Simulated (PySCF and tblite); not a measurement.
Values are calculated unless marked as measured or tabulated.
1,3,5-Trioxane, C₃H₆O₃, numbered as in [CH2:1]1[O:2][CH2:3][O:4][CH2:5][O:6]1.

Search: ETKDG and KDG, MMFF94s, GFN2-xTB, 60 starts; geometries at PBE0-D3(BJ)/def2-SVP. Free energies are CAM-B3LYP-D3(BJ)/def2-TZVP single points with GFN2-xTB rigid-rotor and vibrational terms (modes under about 100 cm⁻¹ blended into free rotors). Symmetry numbers and mirror images are counted. Conformers within 3 kcal/mol (GFN2-xTB free energy) were kept, 3 at most. GIAO shieldings: PBE0/pcSseg-1. Shifts are against TMS (¹H), TMS (¹³C) at the same level. Codes: tblite and PySCF.

Task: List the conformer-averaged shifts at 298.15 K.

Result: ¹H: 4.88 (H1/H3/H5, 6H) ppm. ¹³C: 94.1 (C1/C3/C5) ppm.

Task: How do the conformers differ?

Result: The 6-ring runs over atoms 1–2–3–4–5–6. Of a mirror pair one member is shown.
| conformer | shape | weight % |
| --- | --- | --- |
| 1 | 6-ring chair | 99.8 |
| 2 | 6-ring twist-boat (ring torsions 66, -31, -31, 66, -32, -31°) | 0.2 |

```
  signal     1     2  average
H1/H3/H5  4.88  5.05     4.88
C1/C3/C5  94.1  90.6     94.1
```

Shifts are unscaled: against experiment ¹³C can be off by 15 ppm or more and ¹H by 0.8 ppm.

The run behind this (12 atoms in its input) took 61 s on one thread of Arm Neoverse V1. The host was shared with other jobs.
